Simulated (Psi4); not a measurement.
**M06-L/aug-cc-pVDZ (Coulomb fitting set, sweep point 1) run of C2H4F2 (1,2-difluoroethane)**

What is the vertical ionisation energy of C2H4F2 (1,2-difluoroethane) at M06-L/aug-cc-pVDZ (Coulomb fitting set, sweep point 1)? The job is set up through a Python script.

The calculation is run with Psi4 1.11.

2 further runs of the same task are left out: 2 that didn't finish.

## Step 1: Starting point

C2H4F2 has 8 atoms, charge 0, and is taken as a singlet. SMILES: `FCCF`. The shape is that of a PBE0-D4/def2-TZVP optimisation. This is one conformer, not always the lowest.

Bond lengths: F1–C2 1.378 Å, C2–C3 1.498 Å, C3–F4 1.378 Å, C2–H5 1.094 Å, C2–H6 1.095 Å, C3–H7 1.095 Å, C3–H8 1.094 Å. Some angles: F1–C2–C3 110.9°, C2–C3–F4 110.9°, F1–C2–H5 108.2°, F1–C2–H6 108.3°, C3–C2–H5 110.5°, C3–C2–H6 109.4°, C2–C3–H7 109.4°, C2–C3–H8 110.5°, F4–C3–H7 108.3°, F4–C3–H8 108.2°.

## Step 2: A single-point energy at M06-L/aug-cc-pVDZ (Coulomb fitting set, sweep point 1)

c2h4f2.py reads:

```python
import psi4

psi4.set_memory('1600 MB')
psi4.set_num_threads(1)
psi4.core.set_output_file('psi4.out', False)

molecule = psi4.geometry("""
0 1
F     -2.48001987     1.46561489     1.65163953
C     -0.21873580     1.35315729     0.36509509
C      0.41177132    -1.31540056    -0.33519962
F     -1.16809641    -2.17938335    -2.21636529
H     -0.38017510     2.52815120    -1.32815621
H      1.26658894     2.11263822     1.59088484
H      2.36007896    -1.40306496    -1.02948500
H      0.20860687    -2.56173163     1.30160556
units bohr
symmetry c1
""")

psi4.set_options({
    'reference': 'rks',
    'puream': True,
    'scf_type': 'df',
    'dft_radial_points': 99,
    'dft_spherical_points': 590,
    'df_basis_scf': 'def2-universal-jfit',
})

energy_value = psi4.energy('m06-l/aug-cc-pVDZ', molecule=molecule)
print(f'm06-l/aug-cc-pVDZ energy: {energy_value:.10f} Eh')
for k, v in sorted(psi4.core.scalar_variables().items()):
    print(f'{k:45s} {v:18.10f}')
```

Started as:

```console
$ python c2h4f2.py
```

psi4.out:

```text
=> Loading Basis Set <=

    Name: AUG-CC-PVDZ
    Role: ORBITAL
    Keyword: BASIS

         ---------------------------------------------------------
                                   SCF
                              RKS Reference
                        1 Threads,   1525 MiB Core
         ---------------------------------------------------------

  ==> Geometry <==

    Molecular point group: c1
    Full point group: C1

    Geometry (in Bohr), charge = 0, multiplicity = 1:

       Center              X                  Y                   Z               Mass
    ------------   -----------------  -----------------  -----------------  -----------------
         F           -1.518159457729     1.653808954308     1.800532299316    18.998403162730
         C            0.743124612271     1.541351354308     0.513987859316    12.000000000000
         C            1.373631732271    -1.127206495692    -0.186306850684    12.000000000000
         F           -0.206235997729    -1.991189285692    -2.067472520684    18.998403162730
         H            0.581685312271     2.716345264308    -1.179263440684     1.007825032230
         H            2.228449352271     2.300832284308     1.739777609316     1.007825032230
         H            3.321939372271    -1.214870895692    -0.880592230684     1.007825032230
         H            1.170467282271    -2.373537565692     1.450498329316     1.007825032230

  Running in c1 symmetry.

  Rotational constants: A =      0.58655  B =      0.16734  C =      0.14665 [cm^-1]
  Rotational constants: A =  17584.32771  B =   5016.81768  C =   4396.49837 [MHz]
  Nuclear repulsion =  128.134632075241342

  Charge       = 0
  Multiplicity = 1
  Electrons    = 34
  Nalpha       = 17
  Nbeta        = 17

  ==> Algorithm <==

  SCF Algorithm Type is DF.
  DIIS enabled.
  MOM disabled.
  Fractional occupation disabled.
  Guess Type is SAD.
  Energy threshold   = 1.00e-06
  Density threshold  = 1.00e-06
  Integral threshold = 1.00e-12

  ==> Primary Basis <==

  Basis Set: AUG-CC-PVDZ
    Blend: AUG-CC-PVDZ
    Number of shells: 56
    Number of basis functions: 128
    Number of Cartesian functions: 136
    Spherical Harmonics?: true
    Max angular momentum: 2

  ==> DFT Potential <==

   => LibXC <=

    Version 7.1.2

   => Composite Functional: M06-L <=

    M06-L Meta-GGA XC Functional

    Deriv               =              1
    GGA                 =           TRUE
    Meta                =           TRUE

    Exchange Hybrid     =          FALSE
    MP2 Hybrid          =          FALSE

   => Exchange Functionals <=

    1.0000   XC_MGGA_X_M06_L

   => Correlation Functionals <=

    1.0000   XC_MGGA_C_M06_L

   => LibXC Density Thresholds  <==

    XC_MGGA_C_M06_L:  1.00E-12
    XC_MGGA_X_M06_L:  1.00E-15

   => Molecular Quadrature <=

    Radial Scheme          =       TREUTLER
    Pruning Scheme         =           NONE
    Nuclear Scheme         =       TREUTLER

    Blocking Scheme        =         OCTREE
    BS radius alpha        =              1
    Pruning alpha          =              1
    Radial Points          =             99
    Spherical Points       =            590
    Total Points           =         447181
    Total Blocks           =           3182
    Max Points             =            256
    Max Functions          =            128
    Weights Tolerance      =       1.00E-15

   => Loading Basis Set <=

    Name: DEF2-UNIVERSAL-JFIT
    Role: JKFIT
    Keyword: DF_BASIS_SCF

  ==> Integral Setup <==

  DFHelper Memory: AOs need 0.033 GiB; user supplied 0.033 GiB.
  SCF_SUBTYPE=INCORE selected. In-core MEM_DF algorithm will be used.
  Using in-core AOs.

  ==> MemDFJK: Density-Fitted J/K Matrices <==

    J tasked:                   Yes
    K tasked:                    No
    wK tasked:                   No
    Memory [MiB]:                33
    Algorithm:                 Core
    Schwarz Cutoff:           1E-12
    Mask sparsity (%):       0.0000
    Fitting Condition:        1E-10

   => Auxiliary Basis Set <=

  Basis Set: DEF2-UNIVERSAL-JFIT
    Blend: DEF2-UNIVERSAL-JFIT
    Number of shells: 80
    Number of basis functions: 240
    Number of Cartesian functions: 292
    Spherical Harmonics?: true
    Max angular momentum: 4

  Cached 25.0% of DFT collocation blocks in 0.953 [GiB].

  Minimum eigenvalue in the overlap matrix is 1.3385341269E-04.
  Reciprocal condition number of the overlap matrix is 1.2236342634E-05.
    Using symmetric orthogonalization.

  ==> Pre-Iterations <==

  SCF Guess: Superposition of Atomic Densities via on-the-fly atomic UHF (no occupation information).

   -------------------------
    Irrep   Nso     Nmo
   -------------------------
     A        128     128
   -------------------------
    Total     128     128
   -------------------------

  ==> Iterations <==

                           Total Energy        Delta E     RMS |[F,P]|

   @DF-RKS iter SAD:  -277.73365512092863   -2.77734e+02   0.00000e+00
   @DF-RKS iter   1:  -278.06305440178465   -3.29399e-01   5.13906e-03 DIIS/ADIIS
   @DF-RKS iter   2:  -277.95317932458318    1.09875e-01   6.25781e-03 DIIS/ADIIS
   @DF-RKS iter   3:  -278.28498431004266   -3.31805e-01   4.13841e-04 DIIS/ADIIS
   @DF-RKS iter   4:  -278.28625846607662   -1.27416e-03   1.13252e-04 DIIS/ADIIS
   @DF-RKS iter   5:  -278.28633572037467   -7.72543e-05   4.82585e-05 DIIS
   @DF-RKS iter   6:  -278.28634287288583   -7.15251e-06   3.34509e-05 DIIS
   @DF-RKS iter   7:  -278.28634941256530   -6.53968e-06   2.41667e-06 DIIS
   @DF-RKS iter   8:  -278.28634946259893   -5.00336e-08   4.31146e-07 DIIS
  Energy and wave function converged.

  ==> Post-Iterations <==

   Electrons on quadrature grid:
      Ntotal   =   34.0000007913 ; deviation = 7.913e-07

    Orbital Energies [Eh]
    ---------------------

    Doubly Occupied:

       1A    -24.512762     2A    -24.512758     3A    -10.146231
       4A    -10.146065     5A     -1.193261     6A     -1.184057
       7A     -0.744185     8A     -0.608824     9A     -0.490549
      10A     -0.488574    11A     -0.464711    12A     -0.433742
      13A     -0.424903    14A     -0.360868    15A     -0.316172
      16A     -0.314525    17A     -0.299837

    Virtual:

      18A     -0.008942    19A      0.011726    20A      0.017395
      21A      0.020153    22A      0.039497    23A      0.049275
      24A      0.071408    25A      0.089838    26A      0.096983
      27A      0.105594    28A      0.108911    29A      0.119967
      30A      0.121743    31A      0.139224    32A      0.163816
      33A      0.165486    34A      0.196173    35A      0.203923
      36A      0.208651    37A      0.253257    38A      0.254724
      39A      0.261120    40A      0.272894    41A      0.289383
      42A      0.303082    43A      0.304609    44A      0.338844
      45A      0.360037    46A      0.373098    47A      0.374819
      48A      0.382723    49A      0.402028    50A      0.416891
      51A      0.417957    52A      0.460843    53A      0.477128
      54A      0.485802    55A      0.505791    56A      0.518435
      57A      0.555863    58A      0.571821    59A      0.576495
      60A      0.597709    61A      0.617189    62A      0.637386
      63A      0.639793    64A      0.654218    65A      0.688679
      66A      0.711242    67A      0.747699    68A      0.770734
      69A      0.820095    70A      0.883475    71A      0.952773
      72A      0.954140    73A      1.049236    74A      1.118717
      75A      1.166865    76A      1.167756    77A      1.201801
      78A      1.217415    79A      1.271011    80A      1.282403
      81A      1.352528    82A      1.369334    83A      1.400031
      84A      1.404707    85A      1.470395    86A      1.473188
      87A      1.515894    88A      1.561270    89A      1.569354
      90A      1.625551    91A      1.629538    92A      1.635716
      93A      1.681822    94A      1.683004    95A      1.770271
      96A      1.816194    97A      1.830894    98A      1.833572
      99A      1.891797   100A      1.925851   101A      1.934408
     102A      1.974267   103A      2.003049   104A      2.146961
     105A      2.160258   106A      2.215133   107A      2.328359
     108A      2.340552   109A      2.382350   110A      2.437989
     111A      2.481905   112A      2.602786   113A      2.632961
     114A      2.656480   115A      2.665905   116A      2.724195
     117A      3.273647   118A      3.356686   119A      4.548696
     120A      4.570955   121A      4.597307   122A      4.629392
     123A      4.657073   124A      4.666418   125A      4.696301
     126A      4.710337   127A      4.737890   128A      4.773498

    Final Occupation by Irrep:
              A
    DOCC [    17 ]
    NA   [    17 ]
    NB   [    17 ]

  @DF-RKS Final Energy:  -278.28634946259893

   => Energetics <=

    Nuclear Repulsion Energy =            128.1346320752413419
    One-Electron Energy =                -638.0310597706269391
    Two-Electron Energy =                 264.8750896372100669
    DFT Exchange-Correlation Energy =     -33.2650114044234400
    Empirical Dispersion Energy =           0.0000000000000000
    VV10 Nonlocal Energy =                  0.0000000000000000
    Total Energy =                       -278.2863494625989347

Computation Completed

Properties will be evaluated at   0.000000,   0.000000,   0.000000 [a0]

Properties computed using the SCF density matrix

 Multipole Moments:

 ------------------------------------------------------------------------------------
     Multipole            Electronic (a.u.)      Nuclear  (a.u.)        Total (a.u.)
 ------------------------------------------------------------------------------------

 L = 1.  Multiply by 2.5417464519 to convert [e a0] to [Debye]
 Dipole X            :         -3.5047554            4.4835203            0.9787649
 Dipole Y            :         -0.6857193            0.8772153            0.1914960
 Dipole Z            :         -0.5425295            0.6940443            0.1515148
 Magnitude           :                                                    1.0087657

 ------------------------------------------------------------------------------------

	total time  =         57 seconds =       0.95 minutes
```

Standard output:

```text
m06-l/aug-cc-pVDZ energy: -278.2863494626 Eh
CURRENT ENERGY                                   -278.2863494626
CURRENT REFERENCE ENERGY                         -278.2863494626
DD SOLVATION ENERGY                                 0.0000000000
DFT FUNCTIONAL TOTAL ENERGY                      -278.2863494626
DFT TOTAL ENERGY                                 -278.2863494626
DFT VV10 ENERGY                                     0.0000000000
DFT XC ENERGY                                     -33.2650114044
GRID ELECTRONS ALPHA                               17.0000003957
GRID ELECTRONS BETA                                17.0000003957
GRID ELECTRONS TOTAL                               34.0000007913
NUCLEAR REPULSION ENERGY                          128.1346320752
ONE-ELECTRON ENERGY                              -638.0310597706
PCM POLARIZATION ENERGY                             0.0000000000
PE ENERGY                                           0.0000000000
SCF ITERATION ENERGY                             -278.2863494626
SCF ITERATIONS                                      8.0000000000
SCF TOTAL ENERGY                                 -278.2863494626
TWO-ELECTRON ENERGY                               264.8750896372
XC GRID RADIAL POINTS                              99.0000000000
XC GRID SPHERICAL POINTS                          590.0000000000
XC GRID TOTAL POINTS                           447181.0000000000
```

Run time: 59 s. Hardware: 1 thread of Intel Xeon at 2.70GHz, shared host; peak memory 1.2 GiB.

(Continued in part 2 of 2.)
